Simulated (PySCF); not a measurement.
Ionisation of fluorochloroethylene

Molecule: fluorochloroethylene, `C=C(F)Cl` (C2H2ClF). Atom numbers as in the mapped SMILES `[CH2:1]=[C:2]([F:3])[Cl:4]`.

These are calculated values, ωB97X-D3(BJ)/ma-def2-TZVP in PySCF (grid level 2) at geometries from PBE0-D3(BJ)/def2-SVP. The prefix ma- adds one diffuse s and one diffuse p function on all atoms but H. Zero-point and thermal terms (298.15 K, 1 bar) come from unscaled PBE0-D3(BJ)/def2-SVP harmonic frequencies, with soft modes damped to free rotors in the entropy.

Frontier levels of the parent: HOMO -10.07 eV, LUMO 1.17 eV.

Oxidation to the radical cation:
- Vertical ionisation energy (electronic): 10.14 eV
- Adiabatic ionisation energy (with zero-point energy): 9.84 eV
- Adiabatic, electronic part: 9.86 eV
- Vertical gap at the product's structure: 9.48 eV
- Inner reorganisation energy (four-point): 669 meV
- Relaxation of product / of parent: 283 / 386 meV
- ⟨S²⟩ of the product: 0.755
- Largest spin populations: C1 0.67, Cl4 0.17, C2 0.14
- Largest changes of atomic charge: Cl4 0.32, C1 0.27, F3 0.13, C2 0.13
- Distances that move most (Å): C1–C2 1.327 → 1.410; C2–Cl4 1.718 → 1.645; C2–F3 1.319 → 1.271; C1–H 1.088 → 1.094
- Potential in acetonitrile: 7.20 V absolute, 2.65 V against Fc+/Fc computed at 4.54 V (solvation -7 → -260 kJ/mol)

Solvents are IEF-PCM continua (electrostatics only, gas-phase structures); absolute potentials refer to an electron at rest in vacuum. Fc+/Fc in acetonitrile, 4.54 V, is ωB97X-D3(BJ)/ma-def2-TZVP on PBE0-D3(BJ)/def2-SVP structures with GFN2-xTB thermal terms. Benchmark calculations put it near 5.0 V in acetonitrile and DMSO, so it is about 0.5 V low, and the value against it can read up to that much too high.

Measured values (NIST Chemistry WebBook, evaluated or the median of agreeing entries): adiabatic ionisation energy 9.97 eV (computed 9.84, difference -0.13).

Note: spin-orbit coupling is left out of the energies, which matters for open shells on the heavier atoms.

Hardware: 1 thread of Arm Neoverse V1, shared with other jobs. Command: `OMP_NUM_THREADS=1 python redox_run.py task.json out`. Structures, frequencies and single points: 2.1 min.

Differences come from unrounded values, so a last digit can differ from that of the printed terms.
